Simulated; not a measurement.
HgS (P3₁21, No. 152) was calculated with HSE06 (plane waves, PAW).

Settings: plane-wave cutoff 500 eV, 6×6×4 k mesh (along the axes of the cell as run), gaussian smearing 0.02 eV, scalar-relativistic PAW data made under PBE.

Cell (relaxed at this level):

HgS has the trigonal space group P3₁21 (No. 152), Pearson symbol hP6. Lattice parameters: a = b = 4.396 Å, c = 9.711 Å, α = β = 90.00°, γ = 120.00°. Hg on 3a is surrounded by 2 S at 2.353 Å (linear). S on 3b has 2 Hg at 2.353 Å (bent). (Neighbours: up to the widest gap in distance over summed covalent radii, below 1.35, at either atom; cation-cation and far metal-metal contacts left out.)

Problem. What does this level give for the band gap?

Solution. 
- band gap: 2.84 eV (on the SCF k mesh)

Note: the volume lies 15 % above that of the published cell.

Spin–orbit coupling is not included.

The computed numbers hold no vibrational or temperature effects.

The program is a code for electronic structure.
